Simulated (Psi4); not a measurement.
ClNa, charge -1, doublet, at the geometry of the source list (a state made from the parent by changing its charge; the spin is typed, not shown lowest) (a gas-phase anion, which may not be bound at this level). Base run: CAM-B3LYP/6-31G* (Psi4).

Input for Psi4:
```
memory 2 GB

molecule mol {
-1 2
  Na   -0.689200   -0.608700   -0.647300
  Cl    0.689200    0.608700    0.647300
}

set basis 6-31g*
set reference uks

energy('cam-b3lyp')
print_variables()
```

The base run was repeated with changes; each row names its change, and settings that it needs were set with it.

| change | ΔE vs base (mEh) | SCF cycles | grid points | basis functions | outcome |
|---|---|---|---|---|---|
| base | 0.000 | 8 | 43513 | 38 | converged |
| dft_radial_scheme = becke | -0.006 | 8 | 37547 | 38 | converged |
| e_convergence = 1e-10 | 0.000 | 10 | 43513 | 38 | converged |
| dft_radial_scheme = multiexp | 0.010 | 8 | 45256 | 38 | converged |
| damping_percentage = 50 | - | - | - | 38 | not converged |
| df_basis_scf = cc-pvqz-jkfit | - | - | - | 38 | input refused |
| scf_type = disk_df | 0.000 | 8 | 43513 | 38 | converged |
| d_convergence = 1e-4 | 0.000 | 7 | 43513 | 38 | converged |
| e_convergence = 1e-4 | 0.000 | 8 | 43513 | 38 | converged |
| guess = gwh | 0.000 | 10 | 43513 | 38 | converged |
| dft_pruning_scheme = treutler | 0.355 | 8 | 23973 | 38 | converged |
| scf_type = out_of_core | -0.004 | 8 | 43513 | 38 | converged |
| dft_spherical_points = 590 | -0.003 | 8 | 84881 | 38 | converged |

Open shells are given as the SCF converged; they aren't shown to be the lowest states, and a large step between rows can be another state.

A gas-phase anion may not be bound at this level; its values then depend on the basis.

- df_basis_scf = cc-pvqz-jkfit: ended with `psi4.driver.qcdb.exceptions.BasisSetNotFound: BasisSet::construct: Unable to find a basis set for atom 1 for key JKFIT among:`
